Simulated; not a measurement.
The input, for the program:

```yaml
crystal:
  periodic: [false, false, false]
  atoms:
    - {symbol: O, position_ang: [0.000000, 0.000000, 1.781800]}
    - {symbol: Al, position_ang: [0.000000, 0.000000, 0.000000]}
    - {symbol: O, position_ang: [0.000000, 0.000000, -1.781800]}
basis:
  gaussian: {orbitals: 6-31G, fitting: {mean_field: def2-universal-jkfit}}
total_charge: 1
magnetization: {spin_polarized: false, initial_magnetization: 2}
correlation: {method: fic_mrcisd_q, electrons: outside_noble_gas}
```

```sh
$ dft run in.yaml --threads 1 --pin off --events-out ev --progress --plain --max-ram 2393MiB
```

Problem. How does this run end?

Solution. Refused. The input was made wrong on purpose (method needs an active space), so the run isn't a sound calculation of what was asked.
```
Error: this correlation method needs an active space: name one as the reference
```

Timing: the CCSD(T)/6-31G run behind this (3 atoms in its input) lasted 0.03 s of wall time on one thread of Arm Neoverse V1. The host was shared with other jobs. The program was a development build.
